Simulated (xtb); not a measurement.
xtb input:

```bash
xtb mol.xyz --gfn 1 --sp --chrg 0 --uhf 1
```
mol.xyz:
```
5

C     -0.18331015     0.82218101    -0.00200557
C      0.95939345     1.42913572    -0.00491648
Cl    -0.32505073    -0.94519596     0.00290529
H     -1.15024766     1.30588412    -0.00222400
H      2.01961031     1.25454689    -0.00563361
```

### Question
Predict the final energy.

### Answer
-9.42087 Eh (GFN1-xTB).
